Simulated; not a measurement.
Input (RI-MP2/cc-pVQZ):
A basis named .json is the Basis Set Exchange file of that set.

Input:
```yaml
crystal:
  periodic: [false, false, false]
  atoms:
    - {symbol: C, position_ang: [0.13024566, 0.85108141, -0.45470947]}
    - {symbol: O, position_ang: [-0.00376065, -0.00303305, 0.86250643]}
    - {symbol: C, position_ang: [0.02493219, -0.64005001, -0.38613383]}
    - {symbol: H, position_ang: [-0.92028812, 1.20080584, -0.62002850]}
    - {symbol: H, position_ang: [-0.89689779, -1.18874982, -0.64519838]}
    - {symbol: H, position_ang: [0.91620393, -1.25398011, -0.58976473]}
basis:
  gaussian:
    orbitals: cc-pVQZ
    fitting: {mean_field: def2-universal-jkfit, correlation: cc-pVQZ-RIFIT.json}
total_charge: -1
magnetization: {spin_polarized: false}
correlation: {method: mp2, electrons: outside_noble_gas}
```

Output:

```
Functional definition: HF
integrals: 0.20 GiB planned
281 factors; integrals over basis functions are off by at most 4.2e0 eV
mean field: 0.50 GiB planned
mean field evaluation 1: about -4141.5552 eV, gradient 2.4e1 eV
mean field evaluation 2: about -4142.8569 eV, gradient 1.2e1 eV
mean field evaluation 4: about -4143.1647 eV, gradient 1.4e0 eV
mean field evaluation 8: about -4143.1736 eV, gradient 2.5e-6 eV
mean field -4143.17356246 eV, -152.2588200764 hartree, gradient 2.5e-6 eV, S^2 0.000000; 0 other end points of the search recorded, 0 dependent functions left out
3 core orbitals not correlated
561 factors; their error is unknown
reference -4143.17356246 eV, -152.2588200764 hartree; 9, 9 occupied and 243, 243 virtual orbitals, 561 factors
second order -17.10764812 eV of doubles, -0.00000000 eV of singles
Total energy: -4160.28121058 eV, -152.8875145488 hartree
```
